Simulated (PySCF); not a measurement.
Ranking problems on computed properties.

Species are written as SMILES; each is one conformer at its optimised geometry, gas phase (atoms past krypton carry core potentials, spin–orbit coupling is left out). Electronic properties by PySCF.

The conformers computed, where there is a choice (atom-mapped SMILES and torsion angles):
- `[F:1][CH:2]([F:3])[O:4][BH2-:5][PH3+:6]`: F1–C2–O4–B5 -67°, C2–O4–B5–P6 75°
- `[OH:1][CH2:2][CH:3]1[CH2:4][CH2:5]1`: O1–C2–C3–C4 83°, H–O1–C2–C3 -52°
- `[CH2:1]=[C:2]([C:3]#[N:4])[CH2:5]/[C:6]([C:7]#[N:8])=[CH:9]\[C:10]#[N:11]`: C1–C2–C5–C6 115°, C2–C5–C6–C7 -66°
- `[CH3:1]/[CH:2]=[CH:3]\[P@H:4](=[Se:5])[CH2:6][CH2:7][CH3:8]`: C2–C3–P4–Se5 -69°, C3–P4–C6–C7 -175°, P4–C6–C7–C8 -177°
- `[CH2:1]=[CH:2][CH2:3][c:4]1[cH:5][cH:6][cH:7][s:8]1`: C1–C2–C3–C4 -121°, C2–C3–C4–C5 77°

The conformers of `O=[S@@]1[C@@H]2CC[C@H]1[C@@H](C(F)(F)F)C2` and `B1OCC[C@H](C2CCC2)O1` aren't listed.

(1) Rank by HOMO energy, lowest first (CAM-B3LYP/def2-SVPD at PBE0-D3(BJ)/def2-SVP geometries).
A. `[Cl][Zr]([Cl])([Cl])[c]1ccccc1` (C6H5Cl3Zr)
B. `BC` (CH5B)
C. `O=[S@@]1[C@@H]2CC[C@H]1[C@@H](C(F)(F)F)C2` (C7H9F3OS)
D. `FC(F)O[BH2-][PH3+]` (CH6BF2OP)

(2) Give the two extremes of that set in hartree.

(3) Rank by lowest singlet excitation, highest first (TDDFT CAM-B3LYP/def2-SVPD at PBE0-D3(BJ)/def2-SVP geometries).
A. `CC1[O][Ga]([CH3])([CH3])<-[O]=1`
B. `O=[S@@]1[C@@H]2CC[C@H]1[C@@H](C(F)(F)F)C2`
C. `OCC1CC1`
D. `B1OCC[C@H](C2CCC2)O1`
E. `C[NH2]->[Ga]([Cl])([Cl])[Cl]`
F. `[Cl][Zr]([Cl])([Cl])[c]1ccccc1`

(4) Give the two extremes of that set as wavelengths.

(5) Rank by lowest triplet excitation (Tamm–Dancoff), highest first (TDA CAM-B3LYP/def2-SVPD at PBE0-D3(BJ)/def2-SVP geometries).
A. `BC` (CH5B)
B. `O=[S@@]1[C@@H]2CC[C@H]1[C@@H](C(F)(F)F)C2` (C7H9F3OS)
C. `OCC1CC1` (C4H8O)
D. `CC1[O][Ga]([CH3])([CH3])<-[O]=1` (C4H9GaO2)
E. `B1OCC[C@H](C2CCC2)O1` (C7H13BO2)
F. `[Cl][Zr]([Cl])([Cl])[c]1ccccc1` (C6H5Cl3Zr)

(6) By how much do the two ends of that ranking differ?

(7) Rank by HOMO–LUMO gap, lowest first (CAM-B3LYP/def2-SVPD at PBE0-D3(BJ)/def2-SVP geometries).
A. `[Cl][Zr]([Cl])([Cl])[c]1ccccc1` (C6H5Cl3Zr)
B. `C[NH2]->[Ga]([Cl])([Cl])[Cl]` (CH5Cl3GaN)
C. `FC(F)O[BH2-][PH3+]` (CH6BF2OP)
D. `BC` (CH5B)
E. `O=[S@@]1[C@@H]2CC[C@H]1[C@@H](C(F)(F)F)C2` (C7H9F3OS)
F. `OCC1CC1` (C4H8O)

(8) By how much do the two ends of that ranking differ?

(9) Rank by smallest rotational constant, highest first (PBE0-D3(BJ)/def2-SVP).
A. `C=CCc1cccs1` (C7H8S)
B. `C(/C(=C\C#N)C#N)C(C#N)=C` (C8H5N3)
C. `OCC1CC1` (C4H8O)
D. `C/C=C\[P@H](=[Se])CCC` (C6H13PSe)
E. `BC` (CH5B)

(10) Rank by static isotropic polarisability, lowest first (CAM-B3LYP/def2-SVPD at PBE0-D3(BJ)/def2-SVP geometries).
A. `FC(F)O[BH2-][PH3+]` (CH6BF2OP)
B. `OCC1CC1` (C4H8O)
C. `B1OCC[C@H](C2CCC2)O1` (C7H13BO2)
D. `CC1[O][Ga]([CH3])([CH3])<-[O]=1` (C4H9GaO2)
E. `C[NH2]->[Ga]([Cl])([Cl])[Cl]` (CH5Cl3GaN)
F. `BC` (CH5B)
G. `[Cl][Zr]([Cl])([Cl])[c]1ccccc1` (C6H5Cl3Zr)

## Answers

(1) B (-10.45 eV), D (-9.54 eV), A (-9.02 eV), C (-8.46 eV).

(2) `BC` (CH3BH2): -0.384 Eh; `O=[S@@]1[C@@H]2CC[C@H]1[C@@H](C(F)(F)F)C2`: -0.311 Eh.

(3) D (7.76 eV), C (7.16 eV), E (6.79 eV), A (6.57 eV), B (5.78 eV), F (4.37 eV).

(4) `[Cl][Zr]([Cl])([Cl])[c]1ccccc1`: 284 nm; `B1OCC[C@H](C2CCC2)O1`: 160 nm.

(5) E (7.14 eV), C (6.85 eV), D (5.97 eV), A (5.16 eV), B (5.00 eV), F (3.63 eV).

(6) By 3.51 eV, between `B1OCC[C@H](C2CCC2)O1` and `[Cl][Zr]([Cl])([Cl])[c]1ccccc1`.

(7) A (7.46 eV), E (9.29 eV), B (9.89 eV), C (10.23 eV), D (10.36 eV), F (10.65 eV).

(8) By 3.19 eV, between `OCC1CC1` and `[Cl][Zr]([Cl])([Cl])[c]1ccccc1`.

(9) E (19.632 GHz), C (2.908 GHz), A (0.914 GHz), B (0.664 GHz), D (0.498 GHz).

(10) F (29.8 au), B (52.0 au), A (63.1 au), D (80.2 au), E (89.6 au), C (96.9 au), G (153.6 au).

Wall time of the runs: PBE0-D3(BJ)/def2-SVP geometry optimisation (5 runs, 7 to 21 atoms), 7.2 s to 1.9 min each on one thread; TDDFT CAM-B3LYP/def2-SVPD (8 runs, 7 to 23 atoms), 9.5 s to 20 min each on 1 to 2 threads. They ran on various AMD EPYC, Arm Neoverse and Intel Xeon processors (where recorded). Each time covers all that its run computed. Some hosts were shared with other jobs.
